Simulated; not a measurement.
Program: an electronic-structure code.

input.yaml

```yaml
crystal:
  periodic: [false, false, false]
  atoms:
    - { symbol: Si, position_ang: [-0.523485, 0.762013, -0.142017] }
    - { symbol: O, position_ang: [-0.235862, 0.287667, 1.416053] }
    - { symbol: H, position_ang: [-0.952484, 0.15359, 2.015434] }
    - { symbol: H, position_ang: [0.789846, 0.91807, -0.793368] }
    - { symbol: H, position_ang: [-1.260507, 2.048094, -0.180644] }
    - { symbol: H, position_ang: [-1.330105, -0.247035, -0.870391] }
    - { symbol: P, position_ang: [2.091259, -3.310965, 1.672934] }
    - { symbol: H, position_ang: [1.163775, -4.046313, 0.898566] }
    - { symbol: H, position_ang: [2.926337, -2.968286, 0.584939] }
    - { symbol: H, position_ang: [1.352726, -2.108333, 1.661596] }
basis:
  gaussian: { orbitals: def2-SVP }
hamiltonian:
  xc: hf
neb:
  order_check: false
  images: 5
  f_tol: 0.03
  max_iterations: 8
  max_displacement: 0.02
  optimiser: fire
  final_atoms:
    - { symbol: Si, position_ang: [0.47059687, -0.17098275, -0.50861004] }
    - { symbol: O, position_ang: [-0.69152803, -0.51007473, 2.44782534] }
    - { symbol: H, position_ang: [-1.27744095, -1.17000511, 2.7865713] }
    - { symbol: H, position_ang: [1.06074326, -0.02421552, -1.86329757] }
    - { symbol: H, position_ang: [0.56106074, 1.13835211, 0.17115269] }
    - { symbol: H, position_ang: [-0.94321092, -0.5788166, -0.6519311] }
    - { symbol: P, position_ang: [1.67038997, -1.73666212, 0.65442693] }
    - { symbol: H, position_ang: [0.69904364, -2.75961372, 0.59968856] }
    - { symbol: H, position_ang: [2.43880466, -2.22006254, -0.42796997] }
    - { symbol: H, position_ang: [0.03304076, -0.47941702, 3.05524587] }
  initial_path: idpp
  relax_end_points: true
```

Launched with:

```bash
$ dft run input.yaml --threads 1 --pin off --max-ram 2048MiB --backend cpu --events-out ev --progress --plain --runs-dir out
```

What does the program answer?

The program refused the input.

```
Error: invalid value for `basis.gaussian`: such a run doesn't read neb.relax_end_points; remove what it names
```

Timing: the run behind this (10 atoms in its input) lasted 0.02 s of wall time on one thread of Arm Neoverse V1. The host was shared, and the program was a development build.
